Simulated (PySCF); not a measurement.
Ligand series Pt(CO)3L. Isolated molecules, 0 K electronic values unless said otherwise. One relaxed conformer stands for each flexible species; it need not be the lowest. Multiplicities are imposed; where one is given, others were not computed. Strings in code marks are SMILES.

These are PBE-D3(BJ)/def2-TZVP // TPSS-D3(BJ)/def2-SVP (PySCF 2.14.0) values and carry that method's errors. All candidates: neutral, multiplicity 1. 

| Item | Result |
|---|---|
| LUMO | -1.84 eV |
| dipole moment | 2.17 D |
| HOMO–LUMO gap | 4.04 eV |

### Question
Identify which member has these values.
A) `[C-]#[S+]`
B) [Pt(CO)4]
C) `c1ccncc1`
D) `CC#N`

### Answer
C, `c1ccncc1`. The others give [Pt(CO)4]: -2.27 eV, 0.00 D, 4.43 eV; `[C-]#[S+]`: -3.42 eV, 1.91 D, 3.97 eV; `CC#N`: -0.36 eV, 3.96 D, 7.67 eV
